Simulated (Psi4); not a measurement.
# C2H2FN (fluoroacetonitrile): HF/def2-TZVPD (density fitting with cc-pvtz-jkfit, sweep point 4)

Aim: the vertical singlet–triplet gap of C2H2FN (fluoroacetonitrile) at HF/def2-TZVPD (density fitting with cc-pvtz-jkfit, sweep point 4), from 2 runs. 

Program for the calculation: Psi4 1.11.

6 further runs of the same task are left out: 4 that didn't finish, 2 set aside as unsound or not needed.

### Step 1. The system as given

C2H2FN has 6 atoms, charge 0, and is taken as a singlet. As SMILES, `N#CCF`. The shape is that of a PBE0-D4/def2-TZVP optimisation.

Bond lengths: N1–C2 1.148 Å, C2–C3 1.461 Å, C3–F4 1.369 Å, C3–H5 1.094 Å, C3–H6 1.094 Å. Angles: N1–C2–C3 178.6°, C2–C3–F4 110.8°, C2–C3–H5 109.3°, C2–C3–H6 109.3°, F4–C3–H5 109.1°, F4–C3–H6 109.1°, H5–C3–H6 109.3°.

### Step 2. The energy at HF/def2-TZVPD (density fitting with cc-pvtz-jkfit, sweep point 4)

job.dat

```
memory 1.6 GB

molecule {
  0 1
  N     -1.529900    -1.437900     0.378100
  C     -0.705300    -0.665400     0.173900
  C      0.326600     0.340600    -0.065100
  F      1.299700    -0.150000    -0.893200
  H      0.778700     0.627700     0.888400
  H     -0.127700     1.220900    -0.528300
  symmetry c1
}

set basis def2-TZVPD
set reference rhf
set puream true
set scf_type df
set df_basis_scf cc-pvtz-jkfit

result, w = energy('hf', return_wfn=True)
```

Launch:

```bash
psi4 -n 1 job.dat job.out
```

job.out:

```text
[...]
  Running in c1 symmetry.
[...]
  Nuclear repulsion =  100.217958129320351
[...]
  Multiplicity = 1
[...]
  Nalpha       = 15
  Nbeta        = 15
[...]
    Number of basis functions: 169
[...]
   @DF-RHF iter   1:  -230.76544266936892   -9.56628e-01   2.56356e-03 DIIS/ADIIS
[...]
   @DF-RHF iter   8:  -230.85821498604383   -1.49087e-07   7.22727e-07 DIIS
[...]
    Orbital Energies [Eh]
    ---------------------
    Doubly Occupied:
       1A    -26.325826     2A    -15.596377     3A    -11.382586
       4A    -11.292159     5A     -1.641575     6A     -1.244974
       7A     -1.046939     8A     -0.788264     9A     -0.757154
      10A     -0.742605    11A     -0.631574    12A     -0.599635
      13A     -0.573904    14A     -0.496981    15A     -0.484916
[...]
  @DF-RHF Final Energy:  -230.85821498604383
   => Energetics <=
    Nuclear Repulsion Energy =            100.2179581293203512
    One-Electron Energy =                -514.9413528218292413
    Two-Electron Energy =                 183.8651797064650850
    Total Energy =                       -230.8582149860438335
[...]
 Multipole Moments:
 ------------------------------------------------------------------------------------
     Multipole            Electronic (a.u.)      Nuclear  (a.u.)        Total (a.u.)
 ------------------------------------------------------------------------------------
 L = 1.  Multiply by 2.5417464519 to convert [e a0] to [Debye]
 Dipole X            :          1.1106992           -0.6015948            0.5091043
 Dipole Y            :         -1.0135386            2.2723839            1.2588453
 Dipole Z            :         -1.1351839            1.3365454            0.2013615
 Magnitude           :                                                    1.3727437
[...]
```

Wall time 3.3 s (1 thread of Intel Xeon Platinum 8488C (Sapphire Rapids), shared host); peak memory 0.28 GiB.

### Step 3. The triplet, same level

calc.inp

```
memory 1600 mb

molecule m {
  0 3
  N     -1.529900    -1.437900     0.378100
  C     -0.705300    -0.665400     0.173900
  C      0.326600     0.340600    -0.065100
  F      1.299700    -0.150000    -0.893200
  H      0.778700     0.627700     0.888400
  H     -0.127700     1.220900    -0.528300
  symmetry c1
}

set basis def2-TZVPD
set reference uhf
set puream true
set scf_type df
set df_basis_scf cc-pvtz-jkfit
set maxiter 150

result = energy('scf')
```

Launch:

```bash
psi4 -n 1 calc.inp calc.out
```

calc.out:

```text
[...]
  Running in c1 symmetry.
[...]
  Nuclear repulsion =  100.217958129320351
[...]
  Multiplicity = 3
[...]
  Nalpha       = 16
  Nbeta        = 14
[...]
    Number of basis functions: 169
[...]
   @DF-UHF iter   1:  -230.40062986535688   -5.91816e-01   2.85783e-03 DIIS/ADIIS
[...]
   @DF-UHF iter  12:  -230.63613234011967   -1.60673e-07   8.21491e-07 DIIS
[...]
   @S^2 Observed:                2.021697063E+00
[...]
    Orbital Energies [Eh]
    ---------------------
    Alpha Occupied:
       1A    -26.294655     2A    -15.617743     3A    -11.369174
       4A    -11.317690     5A     -1.622110     6A     -1.343540
       7A     -1.045147     8A     -0.789798     9A     -0.742545
      10A     -0.741177    11A     -0.650483    12A     -0.629698
      13A     -0.620575    14A     -0.591157    15A     -0.551047
      16A     -0.248247
    Alpha Virtual:
      17A      0.058746    18A      0.096214    19A      0.110230
      20A      0.120982    21A      0.124459    22A      0.162677
      23A      0.170502    24A      0.173104    25A      0.184941
[...]
  @DF-UHF Final Energy:  -230.63613234011967
   => Energetics <=
    Nuclear Repulsion Energy =            100.2179581293203512
    One-Electron Energy =                -514.7469870613776948
    Two-Electron Energy =                 183.8928965919376992
    Total Energy =                       -230.6361323401196728
  UHF NO Occupations:
  HONO-2 :   14  A 1.9953486
  HONO-1 :   15  A 1.0000000
[...]
 Multipole Moments:
 ------------------------------------------------------------------------------------
     Multipole            Electronic (a.u.)      Nuclear  (a.u.)        Total (a.u.)
 ------------------------------------------------------------------------------------
 L = 1.  Multiply by 2.5417464519 to convert [e a0] to [Debye]
 Dipole X            :          0.7318933           -0.6015948            0.1302985
 Dipole Y            :         -1.2983338            2.2723839            0.9740501
 Dipole Z            :         -1.0120656            1.3365454            0.3244798
 Magnitude           :                                                    1.0349099
[...]
```

Wall time 4.2 s (1 thread of Intel Xeon Platinum 8488C (Sapphire Rapids), shared host); peak memory 0.28 GiB.

### Step 4. Outcome

At HF/def2-TZVPD (density fitting with cc-pvtz-jkfit, sweep point 4):

| quantity | value |
| --- | --- |
| singlet: total energy | -230.85821 Eh |
| singlet: dipole moment | 3.49 D |
| singlet: HOMO energy | -13.20 eV |
| singlet: LUMO energy | 1.56 eV |
| singlet: HOMO–LUMO gap | 14.75 eV |
| triplet: total energy | -230.63613 Eh |
| triplet: dipole moment | 2.63 D |
| triplet: HOMO energy (highest over α and β) | -6.76 eV |
| triplet: LUMO energy (lowest over α and β) | -1.48 eV |
| triplet: ⟨S²⟩ | 2.022 |
| vertical energy of the triplet above the singlet | 6.043 eV |

At this shape the triplet lies 6.04 eV (583 kJ/mol) above the singlet.
